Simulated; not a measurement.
Two structures of CH$_{5}$NOS, closed shell, reached by relaxing down either side of one saddle point (PBE0-D4/def2-TZVP). Energies are electronic, without zero-point energy. Computed with an electronic-structure code (basis: def2-TZVPP and def2-QZVPP); correlated methods freeze the cores. Extrapolation: Hartree–Fock as exp(−7.88 √X), correlation as X^−2.97. First:

```csv
atom,x (Å),y (Å),z (Å)
H1,0.1550,-0.7368,-0.7731
S2,0.5583,0.0747,-1.8217
C3,0.4370,1.5571,-0.8991
H4,0.7154,2.4343,-1.5113
O5,0.1007,1.6675,0.2516
H6,-0.4028,-0.2988,1.2280
N7,-0.4165,-1.2709,0.9320
H8,-1.3536,-1.6308,1.0614
H9,0.2065,-1.7963,1.5322
```

Second:

H1  (-0.121, -1.505, -0.115)
S2  (0.636, 0.258, -2.014)
C3  (0.430, 1.449, -0.911)
H4  (0.621, 2.489, -1.182)
O5  (0.046, 1.347, 0.325)
H6  (-0.137, 0.368, 0.581)
N7  (-0.379, -1.213, 0.825)
H8  (-1.329, -1.514, 1.006)
H9  (0.231, -1.679, 1.486)
(Å)

Question: Which bonds change from the first to the second?

Answer: CH₂OS ([O][CH][SH]) + NH₃ → CH₂OS ([OH][CH][S]) + NH₃; bonds formed: H1–N7, O5–H6; bonds broken: H1–S2, H6–N7.

Question: Give the saddle point's structure and its height above each. (To be estimated.)

Answer: Computed: 0.233 eV above the first and 0.439 eV above the second (CCSD(T) at an estimated basis limit (MP2 extrapolated from triple and quadruple zeta, plus CCSD(T) − MP2 in triple zeta)).
```json
{"atom": "H1", "x (Å)": "0.0294", "y (Å)": "-0.8886", "z (Å)": "-0.4097"}
{"atom": "S2", "x (Å)": "0.5250", "y (Å)": "-0.0266", "z (Å)": "-1.7474"}
{"atom": "C3", "x (Å)": "0.4001", "y (Å)": "1.4251", "z (Å)": "-0.8234"}
{"atom": "H4", "x (Å)": "0.6686", "y (Å)": "2.3311", "z (Å)": "-1.3941"}
{"atom": "O5", "x (Å)": "0.0589", "y (Å)": "1.5409", "z (Å)": "0.3468"}
{"atom": "H6", "x (Å)": "-0.3346", "y (Å)": "-0.1166", "z (Å)": "1.0669"}
{"atom": "N7", "x (Å)": "-0.3539", "y (Å)": "-1.1103", "z (Å)": "0.7811"}
{"atom": "H8", "x (Å)": "-1.2890", "y (Å)": "-1.4932", "z (Å)": "0.8506"}
{"atom": "H9", "x (Å)": "0.2954", "y (Å)": "-1.6616", "z (Å)": "1.3292"}
```

T1 diagnostic: at most 0.017.

Labels in which every atom is bracketed show which atoms are joined, not bond orders.

For scale, one of the runs: CCSD(T)/def2-TZVPP, 205 basis functions (an equivalent command: `dft run in.yaml --threads 4`). Time: 52 s of wall clock on 4 CPU threads; the host was shared. Peak host memory: 2.7 GiB.
